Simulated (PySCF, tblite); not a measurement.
# C₅H₅O+: changes of charge, part 3 of 4

tblite 0.8.0 and PySCF 2.14.0. Atoms count from 0.

### Step 23. Single point (C₅H₅O radical): PBE0-D3(BJ)/def2-SV(P)

Geometry: PBE0-D3(BJ)/def2-SVP, that of another charge or spin state.

What the job is given:

```
{"job": {"kind": "sp", "xc": "PBE0", "basis": "def2-SV(P)", "d3": "d3bj", "grid": 2}, "charge": 0, "multiplicity": 2}
C     -0.388629     1.124747     0.043707
C     -1.299727     0.063299     0.035134
C     -0.801190    -1.217146    -0.021821
O      0.498730    -1.434354    -0.067560
C      1.384616    -0.457735    -0.061398
C      0.983393     0.856537    -0.006104
H     -0.746385     2.157157     0.089310
H     -2.379019     0.222295     0.072428
H     -1.386730    -2.139175    -0.035298
H      2.414821    -0.818303    -0.104146
H      1.732237     1.650710    -0.001606
```

The log of the run:

```text
final grid: 94112 points
cycle   1  E = -268.1483960949  dE = -2.038e-03  |g| = 2.479e-01  |ddm| = 5.775e-01
cycle   2  E = -268.1384304843  dE =  9.966e-03  |g| = 2.980e-01  |ddm| = 5.339e-01
cycle   3  E = -268.1776935593  dE = -3.926e-02  |g| = 5.514e-02  |ddm| = 2.944e-01
cycle   4  E = -268.1792204525  dE = -1.527e-03  |g| = 1.027e-02  |ddm| = 6.268e-02
cycle   5  E = -268.1793336967  dE = -1.132e-04  |g| = 6.520e-03  |ddm| = 1.928e-02
cycle   6  E = -268.1794085548  dE = -7.486e-05  |g| = 2.720e-03  |ddm| = 1.620e-02
cycle   7  E = -268.1794319303  dE = -2.338e-05  |g| = 1.325e-03  |ddm| = 1.192e-02
cycle   8  E = -268.1794346143  dE = -2.684e-06  |g| = 5.333e-04  |ddm| = 3.892e-03
cycle   9  E = -268.1794350050  dE = -3.907e-07  |g| = 1.541e-04  |ddm| = 1.373e-03
cycle  10  E = -268.1794350570  dE = -5.197e-08  |g| = 2.375e-05  |ddm| = 6.328e-04
cycle  11  E = -268.1794350585  dE = -1.520e-09  |g| = 1.210e-05  |ddm| = 1.105e-04
converged SCF energy = -268.1794350585
```

Wall time 5.1 s (1 thread of Arm Neoverse V1, shared host).

### Step 24. Single point (C₅H₅O+): PBE0-D3(BJ)/def2-SV(P)

Geometry: PBE0-D3(BJ)/def2-SVP, that of another charge or spin state.

What the job is given:

```
{"job": {"kind": "sp", "xc": "PBE0", "basis": "def2-SV(P)", "d3": "d3bj", "grid": 2}, "charge": 1, "multiplicity": 1}
C     -0.394958     1.162347     0.032509
C     -1.290014     0.063116     0.027410
C     -0.817667    -1.211652    -0.020778
O      0.515308    -1.501915    -0.067707
C      1.391724    -0.455394    -0.060709
C      0.985119     0.841900    -0.013747
H     -0.746822     2.192191     0.070707
H     -2.371623     0.209346     0.061935
H     -1.430111    -2.112593    -0.028333
H      2.427261    -0.791819    -0.098121
H      1.750564     1.620773    -0.012527
```

The log of the run:

```text
coarse grid: 9616 points
cycle   1  E = -267.8736609456  dE =  1.227e+00  |g| = 3.894e-01  |ddm| = 3.592e+00
cycle   2  E = -267.8525848002  dE =  2.108e-02  |g| = 5.151e-01  |ddm| = 7.020e-01
cycle   3  E = -267.9080487070  dE = -5.546e-02  |g| = 6.666e-02  |ddm| = 3.903e-01
cycle   4  E = -267.9086937309  dE = -6.450e-04  |g| = 3.167e-02  |ddm| = 6.372e-02
cycle   5  E = -267.9088912975  dE = -1.976e-04  |g| = 9.656e-03  |ddm| = 3.215e-02
cycle   6  E = -267.9089108787  dE = -1.958e-05  |g| = 4.306e-03  |ddm| = 1.283e-02
cycle   7  E = -267.9089157212  dE = -4.842e-06  |g| = 8.051e-04  |ddm| = 4.248e-03
final grid: 94112 points
cycle   8  E = -267.9537694609  dE = -8.603e-06  |g| = 1.031e-02  |ddm| = 2.312e-02
cycle   9  E = -267.9537283771  dE =  4.108e-05  |g| = 1.794e-02  |ddm| = 1.892e-02
cycle  10  E = -267.9537904765  dE = -6.210e-05  |g| = 1.896e-03  |ddm| = 1.276e-02
cycle  11  E = -267.9537914003  dE = -9.239e-07  |g| = 4.027e-04  |ddm| = 2.107e-03
cycle  12  E = -267.9537914439  dE = -4.355e-08  |g| = 8.382e-05  |ddm| = 4.531e-04
cycle  13  E = -267.9537914459  dE = -2.000e-09  |g| = 8.213e-06  |ddm| = 9.836e-05
converged SCF energy = -267.9537914459
```

It took 2.4 s on 1 thread of Arm Neoverse V1, shared host.

### Step 25. Single point (C5H5O radical, [CH]1C=COC=C1): PBE0-D3(BJ)/def2-SV(P)

Geometry: PBE0-D3(BJ)/def2-SVP.

Settings changed since step 24:

```diff
@@ -1,2 +1,2 @@
-{"job": {"kind": "sp", "xc": "PBE0", "basis": "def2-SV(P)", "d3": "d3bj", "grid": 2}, "charge": 1, "multiplicity": 1}
+{"job": {"kind": "sp", "xc": "PBE0", "basis": "def2-SV(P)", "d3": "d3bj", "grid": 2}, "charge": 0, "multiplicity": 2}
 C     -0.394958     1.162347     0.032509
```

The log of the run:

```text
final grid: 94112 points
cycle   1  E = -268.1561298972  dE = -3.783e-03  |g| = 2.391e-01  |ddm| = 5.664e-01
cycle   2  E = -268.1498732566  dE =  6.257e-03  |g| = 2.770e-01  |ddm| = 4.995e-01
cycle   3  E = -268.1839449850  dE = -3.407e-02  |g| = 4.982e-02  |ddm| = 2.642e-01
cycle   4  E = -268.1851137463  dE = -1.169e-03  |g| = 9.845e-03  |ddm| = 5.181e-02
cycle   5  E = -268.1852167588  dE = -1.030e-04  |g| = 6.718e-03  |ddm| = 1.926e-02
cycle   6  E = -268.1852900682  dE = -7.331e-05  |g| = 2.876e-03  |ddm| = 1.621e-02
cycle   7  E = -268.1853099074  dE = -1.984e-05  |g| = 1.457e-03  |ddm| = 1.034e-02
cycle   8  E = -268.1853127468  dE = -2.839e-06  |g| = 5.200e-04  |ddm| = 3.675e-03
cycle   9  E = -268.1853131981  dE = -4.514e-07  |g| = 1.501e-04  |ddm| = 1.504e-03
cycle  10  E = -268.1853132565  dE = -5.841e-08  |g| = 2.650e-05  |ddm| = 6.755e-04
cycle  11  E = -268.1853132583  dE = -1.803e-09  |g| = 1.331e-05  |ddm| = 1.167e-04
converged SCF energy = -268.1853132583
```

Wall time 5 s (1 thread of Arm Neoverse V1, shared host).

### Step 26. Changes of charge: PBE0-D3(BJ)/def2-SV(P)

This step combines the energies above: geometries from PBE0-D3(BJ)/def2-SVP, zero-point and thermal terms from PBE0-D3(BJ)/def2-SVP.

What the job is given:

```
{"job": {"kind": "rx", "dirs": [-1], "geom": {"xc": "PBE0", "basis": "def2-SVP", "d3": "d3bj", "grid": 1}, "hess": 1, "level": {"xc": "PBE0", "basis": "def2-SV(P)", "d3": "d3bj"}}, "charge": 1, "multiplicity": 1}
C     -0.388629     1.124747     0.043707
C     -1.299727     0.063299     0.035134
C     -0.801190    -1.217146    -0.021821
O      0.498730    -1.434354    -0.067560
C      1.384616    -0.457735    -0.061398
C      0.983393     0.856537    -0.006104
H     -0.746385     2.157157     0.089310
H     -2.379019     0.222295     0.072428
H     -1.386730    -2.139175    -0.035298
H      2.414821    -0.818303    -0.104146
H      1.732237     1.650710    -0.001606
```

Output (the driver's rows laid out field by field):

```text
ionisation and electron attachment, PBE0-D3(BJ)/def2-SV(P) // PBE0-D3(BJ)/def2-SVP

row 1
  change                  reduction
  charge                  0
  multiplicity            2
  vertical_ev             5.9808
  vertical_s2             0.787
  formula                 C5H5O
  smiles                  [CH]1C=COC=C1
  kept                    yes
  pieces                  1
  point_group             C2v
  adiabatic_electronic_ev 6.1408
  adiabatic_ev            6.2403
  free_energy_ev          6.266
  s2                      0.787
  bonds_moved             3 4 1.319 1.365; 2 3 1.319 1.365; 0 1 1.399 1.418; 0 5 1.399 1.418
  spin_on                 0 C 0.527; 4 C 0.304; 2 C 0.304; 3 O 0.19
  charge_moved            0 C -0.194; 3 O -0.149; 4 C -0.136; 2 C -0.136
  vertical_back_ev        6.3
  relaxation_parent_ev    0.1592
  relaxation_ion_ev       0.16
  reorganisation_ev       0.3192
```

Wall time 15 s (1 thread of Arm Neoverse V1, shared host).

Energy taken up on oxidation, or given off on reduction (eV; adiabatic with zero-point energy):

```csv
change,product,vertical,adiabatic,free energy,reorganisation,⟨S²⟩
reduction (multiplicity 2),[CH]1C=COC=C1,5.98,6.24,6.27,0.32,0.79
```

On reduction to multiplicity 2 charge changes most on C0 (-0.19 e), O3 (-0.15 e), C4 (-0.14 e); the spin sits on C0 (0.53), C4 (0.30), C2 (0.30); the bond O3–C4 goes from 1.319 to 1.365 Å.

### Step 27. Single point (C₅H₅O+): PBE0-D3(BJ)/def2-SVP

Geometry: PBE0-D3(BJ)/def2-SVP.

Settings changed since step 26:

```diff
@@ -1,2 +1,2 @@
-{"job": {"kind": "rx", "dirs": [-1], "geom": {"xc": "PBE0", "basis": "def2-SVP", "d3": "d3bj", "grid": 1}, "hess": 1, "level": {"xc": "PBE0", "basis": "def2-SV(P)", "d3": "d3bj"}}, "charge": 1, "multiplicity": 1}
+{"job": {"kind": "sp", "xc": "PBE0", "basis": "def2-SVP", "d3": "d3bj", "grid": 2}, "charge": 1, "multiplicity": 1}
 C     -0.388629     1.124747     0.043707
```

The log of the run:

```text
coarse grid: 9616 points
cycle   1  E = -267.8941322982  dE =  1.346e+00  |g| = 3.798e-01  |ddm| = 3.638e+00
cycle   2  E = -267.8751940775  dE =  1.894e-02  |g| = 4.861e-01  |ddm| = 6.935e-01
cycle   3  E = -267.9273220081  dE = -5.213e-02  |g| = 5.491e-02  |ddm| = 3.990e-01
cycle   4  E = -267.9278468059  dE = -5.248e-04  |g| = 2.976e-02  |ddm| = 7.487e-02
cycle   5  E = -267.9280666801  dE = -2.199e-04  |g| = 1.059e-02  |ddm| = 3.461e-02
cycle   6  E = -267.9280892063  dE = -2.253e-05  |g| = 3.338e-03  |ddm| = 1.033e-02
cycle   7  E = -267.9280916864  dE = -2.480e-06  |g| = 6.963e-04  |ddm| = 3.191e-03
final grid: 94112 points
cycle   8  E = -267.9722492714  dE = -1.383e-05  |g| = 9.701e-03  |ddm| = 2.459e-02
cycle   9  E = -267.9722187593  dE =  3.051e-05  |g| = 1.587e-02  |ddm| = 1.746e-02
cycle  10  E = -267.9722678900  dE = -4.913e-05  |g| = 1.790e-03  |ddm| = 1.171e-02
cycle  11  E = -267.9722687239  dE = -8.340e-07  |g| = 3.193e-04  |ddm| = 1.905e-03
cycle  12  E = -267.9722687490  dE = -2.506e-08  |g| = 9.550e-05  |ddm| = 3.696e-04
cycle  13  E = -267.9722687516  dE = -2.567e-09  |g| = 9.571e-06  |ddm| = 1.039e-04
converged SCF energy = -267.9722687516
```

It took 2.9 s on 1 thread of Arm Neoverse V1, shared host.

### Step 28. Single point (C5H5O radical): PBE0-D3(BJ)/def2-SVP

Geometry: PBE0-D3(BJ)/def2-SVP, that of another charge or spin state.

Settings changed since step 27:

```diff
@@ -1,2 +1,2 @@
-{"job": {"kind": "sp", "xc": "PBE0", "basis": "def2-SVP", "d3": "d3bj", "grid": 2}, "charge": 1, "multiplicity": 1}
+{"job": {"kind": "sp", "xc": "PBE0", "basis": "def2-SVP", "d3": "d3bj", "grid": 2}, "charge": 0, "multiplicity": 2}
 C     -0.388629     1.124747     0.043707
```

The log of the run:

```text
final grid: 94112 points
cycle   1  E = -268.1606863709  dE = -1.930e-03  |g| = 2.492e-01  |ddm| = 5.575e-01
cycle   2  E = -268.1502599333  dE =  1.043e-02  |g| = 3.009e-01  |ddm| = 5.215e-01
cycle   3  E = -268.1901287568  dE = -3.987e-02  |g| = 5.536e-02  |ddm| = 2.900e-01
cycle   4  E = -268.1916690708  dE = -1.540e-03  |g| = 1.036e-02  |ddm| = 6.175e-02
cycle   5  E = -268.1917825094  dE = -1.134e-04  |g| = 6.541e-03  |ddm| = 1.909e-02
cycle   6  E = -268.1918551016  dE = -7.259e-05  |g| = 2.794e-03  |ddm| = 1.553e-02
cycle   7  E = -268.1918794520  dE = -2.435e-05  |g| = 1.306e-03  |ddm| = 1.203e-02
cycle   8  E = -268.1918821729  dE = -2.721e-06  |g| = 5.538e-04  |ddm| = 3.927e-03
cycle   9  E = -268.1918825718  dE = -3.989e-07  |g| = 1.584e-04  |ddm| = 1.347e-03
cycle  10  E = -268.1918826260  dE = -5.420e-08  |g| = 2.421e-05  |ddm| = 6.341e-04
cycle  11  E = -268.1918826276  dE = -1.561e-09  |g| = 1.239e-05  |ddm| = 1.086e-04
converged SCF energy = -268.1918826276
```

Wall time 6.2 s (1 thread of Arm Neoverse V1, shared host).

### Step 29. Single point (C5H5O+): PBE0-D3(BJ)/def2-SVP

Geometry: PBE0-D3(BJ)/def2-SVP, that of another charge or spin state.

What the job is given:

```
{"job": {"kind": "sp", "xc": "PBE0", "basis": "def2-SVP", "d3": "d3bj", "grid": 2}, "charge": 1, "multiplicity": 1}
C     -0.394958     1.162347     0.032509
C     -1.290014     0.063116     0.027410
C     -0.817667    -1.211652    -0.020778
O      0.515308    -1.501915    -0.067707
C      1.391724    -0.455394    -0.060709
C      0.985119     0.841900    -0.013747
H     -0.746822     2.192191     0.070707
H     -2.371623     0.209346     0.061935
H     -1.430111    -2.112593    -0.028333
H      2.427261    -0.791819    -0.098121
H      1.750564     1.620773    -0.012527
```

The log of the run:

```text
coarse grid: 9616 points
cycle   1  E = -267.8858605368  dE =  1.210e+00  |g| = 3.911e-01  |ddm| = 3.617e+00
cycle   2  E = -267.8648597356  dE =  2.100e-02  |g| = 5.156e-01  |ddm| = 7.010e-01
cycle   3  E = -267.9203782432  dE = -5.552e-02  |g| = 6.800e-02  |ddm| = 3.881e-01
cycle   4  E = -267.9210613192  dE = -6.831e-04  |g| = 3.163e-02  |ddm| = 6.286e-02
cycle   5  E = -267.9212554546  dE = -1.941e-04  |g| = 1.005e-02  |ddm| = 3.172e-02
cycle   6  E = -267.9212772785  dE = -2.182e-05  |g| = 4.232e-03  |ddm| = 1.283e-02
cycle   7  E = -267.9212819188  dE = -4.640e-06  |g| = 8.811e-04  |ddm| = 4.169e-03
final grid: 94112 points
cycle   8  E = -267.9664463349  dE = -1.332e-05  |g| = 1.032e-02  |ddm| = 2.455e-02
cycle   9  E = -267.9664056991  dE =  4.064e-05  |g| = 1.791e-02  |ddm| = 1.862e-02
cycle  10  E = -267.9664673864  dE = -6.169e-05  |g| = 1.921e-03  |ddm| = 1.257e-02
cycle  11  E = -267.9664683261  dE = -9.397e-07  |g| = 4.078e-04  |ddm| = 2.080e-03
cycle  12  E = -267.9664683704  dE = -4.426e-08  |g| = 9.771e-05  |ddm| = 4.625e-04
cycle  13  E = -267.9664683731  dE = -2.703e-09  |g| = 9.970e-06  |ddm| = 1.079e-04
converged SCF energy = -267.9664683731
```

Wall time 2.9 s (1 thread of Arm Neoverse V1, shared host).

### Step 30. Single point (C5H5O radical, [CH]1C=COC=C1): PBE0-D3(BJ)/def2-SVP

Geometry: PBE0-D3(BJ)/def2-SVP.

Settings changed since step 29:

```diff
@@ -1,2 +1,2 @@
-{"job": {"kind": "sp", "xc": "PBE0", "basis": "def2-SVP", "d3": "d3bj", "grid": 2}, "charge": 1, "multiplicity": 1}
+{"job": {"kind": "sp", "xc": "PBE0", "basis": "def2-SVP", "d3": "d3bj", "grid": 2}, "charge": 0, "multiplicity": 2}
 C     -0.394958     1.162347     0.032509
```

The log of the run:

```text
final grid: 94112 points
cycle   1  E = -268.1684887155  dE = -3.691e-03  |g| = 2.403e-01  |ddm| = 5.463e-01
cycle   2  E = -268.1618482889  dE =  6.640e-03  |g| = 2.797e-01  |ddm| = 4.865e-01
cycle   3  E = -268.1964307823  dE = -3.458e-02  |g| = 5.004e-02  |ddm| = 2.595e-01
cycle   4  E = -268.1976100193  dE = -1.179e-03  |g| = 9.935e-03  |ddm| = 5.119e-02
cycle   5  E = -268.1977129583  dE = -1.029e-04  |g| = 6.729e-03  |ddm| = 1.902e-02
cycle   6  E = -268.1977841169  dE = -7.116e-05  |g| = 2.959e-03  |ddm| = 1.556e-02
cycle   7  E = -268.1978050899  dE = -2.097e-05  |g| = 1.437e-03  |ddm| = 1.056e-02
cycle   8  E = -268.1978079162  dE = -2.826e-06  |g| = 5.424e-04  |ddm| = 3.656e-03
cycle   9  E = -268.1978083798  dE = -4.636e-07  |g| = 1.545e-04  |ddm| = 1.485e-03
cycle  10  E = -268.1978084411  dE = -6.123e-08  |g| = 2.694e-05  |ddm| = 6.788e-04
cycle  11  E = -268.1978084429  dE = -1.847e-09  |g| = 1.369e-05  |ddm| = 1.142e-04
converged SCF energy = -268.1978084429
```

Run time: 6.2 s. Hardware: 1 thread of Arm Neoverse V1, shared host.

### Step 31. Changes of charge: PBE0-D3(BJ)/def2-SVP

This step combines the energies above: geometries from PBE0-D3(BJ)/def2-SVP, zero-point and thermal terms from PBE0-D3(BJ)/def2-SVP.

What the job is given:

```
{"job": {"kind": "rx", "dirs": [-1], "geom": {"xc": "PBE0", "basis": "def2-SVP", "d3": "d3bj", "grid": 1}, "hess": 1, "level": {"xc": "PBE0", "basis": "def2-SVP", "d3": "d3bj"}}, "charge": 1, "multiplicity": 1}
C     -0.388629     1.124747     0.043707
C     -1.299727     0.063299     0.035134
C     -0.801190    -1.217146    -0.021821
O      0.498730    -1.434354    -0.067560
C      1.384616    -0.457735    -0.061398
C      0.983393     0.856537    -0.006104
H     -0.746385     2.157157     0.089310
H     -2.379019     0.222295     0.072428
H     -1.386730    -2.139175    -0.035298
H      2.414821    -0.818303    -0.104146
H      1.732237     1.650710    -0.001606
```

Output (the driver's rows laid out field by field):

```text
ionisation and electron attachment, PBE0-D3(BJ)/def2-SVP // PBE0-D3(BJ)/def2-SVP

row 1
  change                  reduction
  charge                  0
  multiplicity            2
  vertical_ev             5.976
  vertical_s2             0.787
  formula                 C5H5O
  smiles                  [CH]1C=COC=C1
  kept                    yes
  pieces                  1
  point_group             C2v
  adiabatic_electronic_ev 6.1372
  adiabatic_ev            6.2368
  free_energy_ev          6.2624
  s2                      0.786
  bonds_moved             3 4 1.319 1.365; 2 3 1.319 1.365; 0 1 1.399 1.418; 0 5 1.399 1.418
  spin_on                 0 C 0.526; 4 C 0.304; 2 C 0.304; 3 O 0.191
  charge_moved            0 C -0.193; 3 O -0.149; 4 C -0.136; 2 C -0.135
  vertical_back_ev        6.2951
  relaxation_parent_ev    0.1578
  relaxation_ion_ev       0.1612
  reorganisation_ev       0.319
```

It took 18 s on 1 thread of Arm Neoverse V1, shared host.

Energy taken up on oxidation, or given off on reduction (eV; adiabatic with zero-point energy):

| change | product | vertical | adiabatic | free energy | reorganisation | ⟨S²⟩ |
| --- | --- | --- | --- | --- | --- | --- |
| reduction (multiplicity 2) | [CH]1C=COC=C1 | 5.98 | 6.24 | 6.26 | 0.32 | 0.79 |

On reduction to multiplicity 2 charge changes most on C0 (-0.19 e), O3 (-0.15 e), C4 (-0.14 e); the spin sits on C0 (0.53), C4 (0.30), C2 (0.30); the bond O3–C4 goes from 1.319 to 1.365 Å.

### Step 32. Single point (C₅H₅O+): PBE0-D3(BJ)/pcseg-1

Geometry: PBE0-D3(BJ)/def2-SVP.

Settings changed since step 31:

```diff
@@ -1,2 +1,2 @@
-{"job": {"kind": "rx", "dirs": [-1], "geom": {"xc": "PBE0", "basis": "def2-SVP", "d3": "d3bj", "grid": 1}, "hess": 1, "level": {"xc": "PBE0", "basis": "def2-SVP", "d3": "d3bj"}}, "charge": 1, "multiplicity": 1}
+{"job": {"kind": "sp", "xc": "PBE0", "basis": "pcseg-1", "d3": "d3bj", "grid": 2}, "charge": 1, "multiplicity": 1}
 C     -0.388629     1.124747     0.043707
```

The log of the run:

```text
coarse grid: 9616 points
cycle   1  E = -268.0281172778  dE =  1.409e+00  |g| = 3.619e-01  |ddm| = 3.461e+00
cycle   2  E = -268.0114982172  dE =  1.662e-02  |g| = 4.584e-01  |ddm| = 6.680e-01
cycle   3  E = -268.0592934227  dE = -4.780e-02  |g| = 6.153e-02  |ddm| = 3.927e-01
cycle   4  E = -268.0599763838  dE = -6.830e-04  |g| = 3.626e-02  |ddm| = 8.952e-02
cycle   5  E = -268.0603012129  dE = -3.248e-04  |g| = 1.169e-02  |ddm| = 3.903e-02
cycle   6  E = -268.0603267155  dE = -2.550e-05  |g| = 3.037e-03  |ddm| = 1.042e-02
cycle   7  E = -268.0603286545  dE = -1.939e-06  |g| = 7.723e-04  |ddm| = 2.834e-03
final grid: 94112 points
cycle   8  E = -268.1052159914  dE = -1.321e-05  |g| = 9.872e-03  |ddm| = 2.751e-02
cycle   9  E = -268.1051847600  dE =  3.123e-05  |g| = 1.620e-02  |ddm| = 1.765e-02
cycle  10  E = -268.1052352114  dE = -5.045e-05  |g| = 1.871e-03  |ddm| = 1.178e-02
cycle  11  E = -268.1052361070  dE = -8.956e-07  |g| = 3.188e-04  |ddm| = 1.975e-03
cycle  12  E = -268.1052361316  dE = -2.462e-08  |g| = 1.026e-04  |ddm| = 3.719e-04
cycle  13  E = -268.1052361345  dE = -2.924e-09  |g| = 9.769e-06  |ddm| = 1.088e-04
converged SCF energy = -268.1052361345
```

Run time: 3 s. Hardware: 1 thread of Arm Neoverse V1, shared host.

### Step 33. Single point (C5H5O radical): PBE0-D3(BJ)/pcseg-1

Geometry: PBE0-D3(BJ)/def2-SVP, that of another charge or spin state.

Settings changed since step 32:

```diff
@@ -1,2 +1,2 @@
-{"job": {"kind": "sp", "xc": "PBE0", "basis": "pcseg-1", "d3": "d3bj", "grid": 2}, "charge": 1, "multiplicity": 1}
+{"job": {"kind": "sp", "xc": "PBE0", "basis": "pcseg-1", "d3": "d3bj", "grid": 2}, "charge": 0, "multiplicity": 2}
 C     -0.388629     1.124747     0.043707
```

The log of the run:

```text
final grid: 94112 points
cycle   1  E = -268.2948498755  dE =  2.833e-04  |g| = 2.573e-01  |ddm| = 5.651e-01
cycle   2  E = -268.2821189114  dE =  1.273e-02  |g| = 3.166e-01  |ddm| = 5.461e-01
cycle   3  E = -268.3261308845  dE = -4.401e-02  |g| = 5.609e-02  |ddm| = 3.062e-01
cycle   4  E = -268.3276694899  dE = -1.539e-03  |g| = 1.023e-02  |ddm| = 6.266e-02
cycle   5  E = -268.3277733597  dE = -1.039e-04  |g| = 6.531e-03  |ddm| = 1.883e-02
cycle   6  E = -268.3278382601  dE = -6.490e-05  |g| = 2.725e-03  |ddm| = 1.485e-02
cycle   7  E = -268.3278605202  dE = -2.226e-05  |g| = 1.287e-03  |ddm| = 1.162e-02
cycle   8  E = -268.3278630677  dE = -2.547e-06  |g| = 5.414e-04  |ddm| = 3.838e-03
cycle   9  E = -268.3278634431  dE = -3.754e-07  |g| = 1.530e-04  |ddm| = 1.342e-03
cycle  10  E = -268.3278634942  dE = -5.106e-08  |g| = 2.270e-05  |ddm| = 6.380e-04
cycle  11  E = -268.3278634955  dE = -1.377e-09  |g| = 1.105e-05  |ddm| = 1.085e-04
converged SCF energy = -268.3278634955
```

Wall time 6.2 s (1 thread of Arm Neoverse V1, shared host).

### Step 34. Single point (C5H5O+): PBE0-D3(BJ)/pcseg-1

Geometry: PBE0-D3(BJ)/def2-SVP, that of another charge or spin state.

What the job is given:

```
{"job": {"kind": "sp", "xc": "PBE0", "basis": "pcseg-1", "d3": "d3bj", "grid": 2}, "charge": 1, "multiplicity": 1}
C     -0.394958     1.162347     0.032509
C     -1.290014     0.063116     0.027410
C     -0.817667    -1.211652    -0.020778
O      0.515308    -1.501915    -0.067707
C      1.391724    -0.455394    -0.060709
C      0.985119     0.841900    -0.013747
H     -0.746822     2.192191     0.070707
H     -2.371623     0.209346     0.061935
H     -1.430111    -2.112593    -0.028333
H      2.427261    -0.791819    -0.098121
H      1.750564     1.620773    -0.012527
```

The log of the run:

```text
coarse grid: 9616 points
cycle   1  E = -268.0210343621  dE =  1.271e+00  |g| = 3.707e-01  |ddm| = 3.447e+00
cycle   2  E = -268.0052385237  dE =  1.580e-02  |g| = 4.722e-01  |ddm| = 6.594e-01
cycle   3  E = -268.0533932680  dE = -4.815e-02  |g| = 6.532e-02  |ddm| = 3.673e-01
cycle   4  E = -268.0541474217  dE = -7.542e-04  |g| = 2.713e-02  |ddm| = 6.593e-02
cycle   5  E = -268.0543100086  dE = -1.626e-04  |g| = 6.440e-03  |ddm| = 2.568e-02
cycle   6  E = -268.0543190404  dE = -9.032e-06  |g| = 1.744e-03  |ddm| = 6.156e-03
final grid: 94112 points
cycle   7  E = -268.1003072888  dE = -7.305e-06  |g| = 1.236e-02  |ddm| = 2.701e-02
cycle   8  E = -268.1002411179  dE =  6.617e-05  |g| = 2.223e-02  |ddm| = 2.354e-02
cycle   9  E = -268.1003377598  dE = -9.664e-05  |g| = 2.324e-03  |ddm| = 1.622e-02
cycle  10  E = -268.1003391459  dE = -1.386e-06  |g| = 4.260e-04  |ddm| = 2.458e-03
cycle  11  E = -268.1003391928  dE = -4.691e-08  |g| = 1.045e-04  |ddm| = 4.697e-04
cycle  12  E = -268.1003391958  dE = -3.005e-09  |g| = 1.219e-05  |ddm| = 1.136e-04
converged SCF energy = -268.1003391958
```

Wall time 2.9 s (1 thread of Arm Neoverse V1, shared host).

(Part 3 of 4 ends here.)
